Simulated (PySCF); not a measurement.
Trends in electronic spectra. Computed with TDDFT CAM-B3LYP/def2-SVPD, vertical, gas phase, core orbitals frozen in the response in PySCF. Geometries: GFN2-xTB; one conformer of each isolated species. Triplets are in the Tamm–Dancoff approximation. 'Strongest' means the level of largest summed f among the lowest 8 singlets; it needn't be the same kind of state in each.

Question: Rank by computed HOMO–LUMO gap, highest first.
A. `C#CCC`
B. `COC(=O)C(F)(F)F`
C. `C=CC=C`
D. `C=C1CC1`

Answer: B (10.85 eV), A (10.42 eV), D (10.14 eV), C (8.36 eV).

```csv
SMILES,gap (eV),first f ≥ 0.01 (nm),f (strongest),strongest (eV),α (au),S1 mainly
COC(=O)C(F)(F)F,10.85,154,0.12,8.04,46.9,H→L (98%)
C#CCC,10.42,165,0.05,7.54,47.0,H-1→L+2 (33%)
C=C1CC1,10.14,168,0.46,7.40,47.9,H-1→L (98%)
C=CC=C,8.36,206,0.72,6.02,53.9,H→L (98%)
```

H and L stand for HOMO and LUMO.

- `COC(=O)C(F)(F)F`: S1 has the pattern of n→π* at C=O.
- `C#CCC`: Löwdin shares by element: HOMO (one of a set within 0.03 eV) carbon 89% or more, hydrogen 4% or more; LUMO carbon 63% (atoms not listed hold the other 37%).
- `C=C1CC1`: Löwdin shares by element: HOMO carbon 87%; LUMO carbon 68% (atoms not listed hold the other 32%).
- `C=CC=C`: Löwdin shares by element: HOMO carbon 89%; LUMO carbon 82% (atoms not listed hold the other 18%).

Timing: 4 timed runs behind this (TDDFT CAM-B3LYP/def2-SVPD; inputs of 10 to 11 atoms) needed 4.7 to 35 s of wall time each, on one thread (processor not recorded).
